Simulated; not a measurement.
in.yaml

```yaml
crystal:
  periodic: [false, false, false]
  atoms:
    - {symbol: Li, position_ang: [0.000000, 0.000000, 0.000000]}
    - {symbol: H, position_ang: [0.000000, 0.000000, -1.988561]}
    - {symbol: H, position_ang: [0.000000, 0.000000, 1.988561]}
basis:
  gaussian: {orbitals: "6-31G*"}
total_charge: 1
magnetization: {spin_polarized: false, initial_magnetization: 2}
correlation: {method: fic_mrcisd_q, electrons: outside_noble_gas, active_space: {window: {electrons: 2, orbitals: 4}, states: [{multiplicity: 3, weights: [1, 1, 0.5, 1]}], root: 3}}
```

```sh
$ dft run in.yaml --threads 1 --pin off --events-out ev --progress --plain --max-ram 2393MiB
```

Log:

```
332 factors; integrals over basis functions are off by at most 1.8e-7 eV
mean field evaluation 1: about -223.5067 eV, gradient 5.9e0 eV
mean field evaluation 2: about -223.5195 eV, gradient 5.9e0 eV
mean field evaluation 4: about -224.0797 eV, gradient 2.2e-1 eV
mean field evaluation 8: about -224.0803 eV, gradient 1.6e-6 eV
mean field -224.08025849 eV, -8.2347976126 hartree, gradient 1.4e-6 eV, S^2 2.000000; 0 other end points of the search recorded, 0 dependent functions left out
reference -224.08025849 eV, -8.2347976126 hartree; 3, 1 occupied and 16, 18 virtual orbitals, 332 factors
state -224.07636887 eV, -8.2346546715 hartree
state -213.05899215 eV, -7.8297735450 hartree
state -212.33481258 eV, -7.8031604365 hartree
state -212.23647011 eV, -7.7995464176 hartree
contracted CI cycle   1: correlation 0.00000000 eV, 0.0000000000 hartree, residual 3.08e-1 eV
contracted CI cycle   2: correlation -0.00411424 eV, -0.0001511955 hartree, residual 3.42e-2 eV
contracted CI cycle   3: correlation -0.00416180 eV, -0.0001529433 hartree, residual 3.67e-3 eV
contracted CI cycle   4: correlation -0.00416229 eV, -0.0001529613 hartree, residual 5.24e-4 eV
contracted CI cycle   5: correlation -0.00416230 eV, -0.0001529617 hartree, residual 5.78e-5 eV
state -224.07636887 eV, -8.2346546715 hartree; corrected -224.08053200 eV, -8.2348076638 hartree
contracted CI cycle   1: correlation 0.00000000 eV, 0.0000000000 hartree, residual 7.23e-1 eV
...
state -213.05899215 eV, -7.8297735450 hartree; corrected -213.10018996 eV, -7.8312875365 hartree
...
contracted CI cycle   7: correlation -0.28733360 eV, -0.0105593152 hartree, residual 1.08e-3 eV
contracted CI cycle   8: correlation -0.28733369 eV, -0.0105593182 hartree, residual 3.25e-4 eV
state -212.33481258 eV, -7.8031604365 hartree; corrected -212.63793356 eV, -7.8142999271 hartree
contracted CI cycle   1: correlation 0.00000000 eV, 0.0000000000 hartree, residual 1.38e0 eV
contracted CI cycle   2: correlation -0.20869762 eV, -0.0076694961 hartree, residual 4.65e-1 eV
contracted CI cycle   3: correlation -0.22951217 eV, -0.0084344167 hartree, residual 1.65e-1 eV
contracted CI cycle   4: correlation -0.23165868 eV, -0.0085132993 hartree, residual 6.96e-2 eV
contracted CI cycle   5: correlation -0.23204862 eV, -0.0085276296 hartree, residual 2.59e-2 eV
contracted CI cycle   6: correlation -0.23209862 eV, -0.0085294668 hartree, residual 6.16e-3 eV
contracted CI cycle   7: correlation -0.23210220 eV, -0.0085295986 hartree, residual 2.45e-3 eV
contracted CI cycle   8: correlation -0.23210261 eV, -0.0085296136 hartree, residual 5.35e-4 eV
state -212.23647011 eV, -7.7995464176 hartree; corrected -212.47899160 eV, -7.8084589180 hartree
Total energy: -212.47899160 eV, -7.8084589180 hartree
```

Natural occupations, averaged over the states: 0.8227 0.4629 0.4401 0.2743.

Ran on 1 thread of Arm Neoverse V2, shared host: 0.27 s wall, 0.07 GiB peak host memory.
